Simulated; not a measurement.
# Surface energy of the (110) face of bcc Fe at several levels of theory

No measured value is used here.

```tsv
level (code)	value (J/m²)
PBE	2.50
PBEsol	[?]
r²SCAN	2.52
```

Task: Some entries are withheld; supply them.

Result: 
- PBEsol, value (J/m²): 2.94

Computed faces are unreconstructed. Each level is taken at its own relaxed cell. The program's density-functional and Hartree–Fock values are scalar-relativistic unless marked +SOC, with PAW data made under PBE.
